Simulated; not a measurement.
The input, for the program:

```yaml
crystal:
  periodic: [false, false, false]
  atoms:
    - {symbol: B, position_ang: [0.000000, 0.000000, 0.248525]}
    - {symbol: Mg, position_ang: [0.000000, 0.000000, -1.985051]}
    - {symbol: H, position_ang: [0.000000, 0.000000, 1.736525]}
basis:
  gaussian: {orbitals: cc-pVDZ}
magnetization: {spin_polarized: false, initial_magnetization: 2}
correlation: {method: ccsdt, electrons: outside_noble_gas}
accuracy: high
```

```sh
$ dft run in.yaml --threads 1 --pin off --events-out ev --progress --plain --max-ram 2393MiB
```

The program prints:

```
723 factors; integrals over basis functions are off by at most 2.7e-9 eV
mean field evaluation 1: about -6114.2216 eV, gradient 7.2e0 eV
mean field evaluation 2: about -6114.2563 eV, gradient 7.2e0 eV
mean field evaluation 4: about -6115.3288 eV, gradient 1.2e0 eV
mean field evaluation 8: about -6115.3724 eV, gradient 3.7e-1 eV
mean field evaluation 16: about -6115.3755 eV, gradient 5.5e-7 eV
mean field evaluation 32: about -6115.3721 eV, gradient 3.3e-1 eV
mean field evaluation 64: about -6115.2751 eV, gradient 2.8e0 eV
mean field evaluation 96: about -6112.1065 eV, gradient 1.7e-1 eV
mean field evaluation 128: about -6113.4088 eV, gradient 4.8e-2 eV
mean field evaluation 160: about -6112.0396 eV, gradient 1.5e-3 eV
...
mean field -6115.37550836 eV, -224.7359047818 hartree, gradient 1.5e-8 eV, S^2 2.000000; 6 other end points of the search recorded, 0 dependent functions left out
...
determinant -6115.37550836 eV, -224.7359047818 hartree, with singles and doubles -6118.23106151 eV, -224.8408444247 hartree
determinant -6113.40872754 eV, -224.6636269199 hartree, with singles and doubles -6116.95474214 eV, -224.7939405526 hartree
determinant -6112.10665666 eV, -224.6157766977 hartree, with singles and doubles -6115.01000022 eV, -224.7224726056 hartree
determinant -6112.03964410 eV, -224.6133140313 hartree, with singles and doubles -6115.05381727 eV, -224.7240828524 hartree
6 core orbitals not correlated: weight in the atoms' cores, before any rotation towards them, 1.000 or more for the frozen orbitals, at most 0.000 for the correlated occupied ones
reference -6115.37550836 eV, -224.7359047818 hartree; 4, 2 occupied and 27, 29 virtual orbitals, 723 factors
second order -2.11129103 eV of doubles, -0.05522799 eV of singles
...
cycle  19  -2.96582291 eV  change   -1.8e-7 eV  update   1.1e-7
cycle  20  -2.96582288 eV  change    2.2e-8 eV  update   5.9e-8
cycle  21  -2.96582287 eV  change    1.5e-8 eV  update   3.5e-8
cycle  22  -2.96582286 eV  change    3.4e-9 eV  update   2.5e-8
cycle  23  -2.96582288 eV  change   -1.9e-8 eV  update   2.3e-8
cycle  24  -2.96582289 eV  change   -2.9e-9 eV  update   1.1e-8
cycle  25  -2.96582289 eV  change   -1.8e-9 eV  update   5.8e-9
cycle  26  -2.96582289 eV  change   4.3e-10 eV  update   2.7e-9
cycle  27  -2.96582289 eV  change  -1.1e-10 eV  update   1.2e-9
cycle  28  -2.96582289 eV  change  -2.5e-10 eV  update  5.4e-10
Total energy: -6118.34133125 eV, -224.8448967627 hartree
```

Ran on 1 thread of AMD EPYC 7B13, shared host: 4.3 s wall, 0.14 GiB peak host memory.
